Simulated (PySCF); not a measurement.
Donors bound to Ga(F)3. Isolated molecules, 0 K electronic values unless said otherwise. One relaxed conformer stands for each flexible species; it need not be the lowest. Strings in code marks are SMILES.

These are PySCF with PBE-D3(BJ)/def2-TZVP // PBE-D3(BJ)/def2-SVP values and carry that method's errors. All candidates: neutral, multiplicity 1. Excitations are Tamm–Dancoff values on a coarser integration grid. The basis has no diffuse functions, so Rydberg states are missing or too high.

The HOMO is -6.19 eV and the T1 excitation (TDA) is 6.12 eV. The S1 excitation (TDA) is 6.48 eV.

Q: Which member has these values?
A) `CN(C)C`
B) `[F][Ga]([F])[F]`
C) [Ga(F)3(N(CH3)3)]
D) `CO`

A: D, `CO`. The others give [Ga(F)3(N(CH3)3)]: -7.70 eV, 6.25 eV, 6.69 eV; `CN(C)C`: -4.78 eV, 5.01 eV, 5.19 eV; `[F][Ga]([F])[F]`: -9.63 eV, 5.86 eV, 6.19 eV
